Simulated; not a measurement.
Breaking the O1–H2 bond in OH (multiplicity 2 held). Energies count from the point at 0.977 Å.


Unrestricted levels (U-) break spin symmetry where that is lower. Active spaces are followed from rest. Full CI gives the lowest state of the spin. Curves can end on different states.

Correlated levels freeze the cores.

Run with an electronic-structure code (Gaussian basis) for Hartree–Fock, density functionals and correlated methods.

Energies in eV.

```
R (Å)  U-HF/cc-pVDZ  U-CCSD(T)/cc-pVDZ  CASSCF(7,5)/cc-pVDZ  SC-NEVPT2 on CASSCF(7,5)/cc-pVDZ  FCI/cc-pVDZ
-----  ------------  -----------------  -------------------  --------------------------------  -----------
0.781          1.34               1.55                 1.55                              1.58         1.56
0.879          0.20               0.31                 0.31                              0.32         0.31
0.977          0.00               0.00                 0.00                              0.00         0.00
1.074          0.29               0.17                 0.15                              0.17         0.17
1.172          0.81               0.58                 0.53                              0.57         0.57
1.319          1.70               1.35                 1.22                              1.34         1.33
1.465          2.29               2.10                 1.87                              2.10         2.07
1.709          2.65               3.10                 2.67                              3.09         3.03
1.954          2.74               3.70                 3.12                              3.66         3.60
2.247          2.77               3.98                 3.35                              3.98         3.91
2.637          2.78               4.06                 3.45                              4.11         4.04
3.126          2.78               4.08                 3.48                              4.15         4.08
3.907          2.78               4.08                 3.48                              4.16         4.09
```

Doubts at one or more of the structures used: a spin-contaminated determinant (U-HF/cc-pVDZ, U-CCSD(T)/cc-pVDZ); T1 above 0.05 (U-CCSD(T)/cc-pVDZ).

The program is a quantum-chemistry and plane-wave code.
